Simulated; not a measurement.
The input, for the program:

```yaml
crystal:
  periodic: [false, false, false]
  atoms:
    - {symbol: Si, position_ang: [0.000000, 0.000000, 0.593067]}
    - {symbol: F, position_ang: [0.000000, 0.000000, -1.006354]}
    - {symbol: H, position_ang: [0.000000, 1.321394, 1.221565]}
    - {symbol: H, position_ang: [0.000000, -1.321394, 1.221565]}
basis:
  gaussian: {orbitals: STO-3G}
total_charge: 1
magnetization: {spin_polarized: false, initial_magnetization: 2}
correlation: {active_space: {window: {electrons: 8, orbitals: 6}, fixed_orbitals: true}}
accuracy: high
```

```sh
$ dft run in.yaml --threads 1 --pin off --events-out ev --progress --plain --max-ram 2393MiB
```

**Question.** Roughly how long does this take on 1 thread of Arm Neoverse N1, shared host, and how much host memory?

**Answer.** 0.3 s wall and 0.21 GiB.

```
268 factors; integrals over basis functions are off by at most 8.5e-9 eV
mean field evaluation 1: about -10453.0690 eV, gradient 2.6e1 eV
mean field evaluation 2: about -10453.0990 eV, gradient 2.6e1 eV
mean field evaluation 4: about -10458.7340 eV, gradient 6.1e0 eV
mean field evaluation 8: about -10455.6178 eV, gradient 1.7e1 eV
mean field evaluation 16: about -10460.2675 eV, gradient 1.7e-6 eV
mean field evaluation 32: about -10460.1054 eV, gradient 7.0e-1 eV
mean field evaluation 64: about -10460.2663 eV, gradient 4.0e-1 eV
mean field -10460.26754969 eV, -384.4077422272 hartree, gradient 4.7e-8 eV, S^2 2.000000; 9 other end points of the search recorded, 0 dependent functions left out
reference -10460.26754969 eV, -384.4077422272 hartree; 13, 11 occupied and 3, 5 virtual orbitals, 268 factors
state -10460.62747017 eV, -384.4209690609 hartree
Total energy: -10460.62747017 eV, -384.4209690609 hartree
```
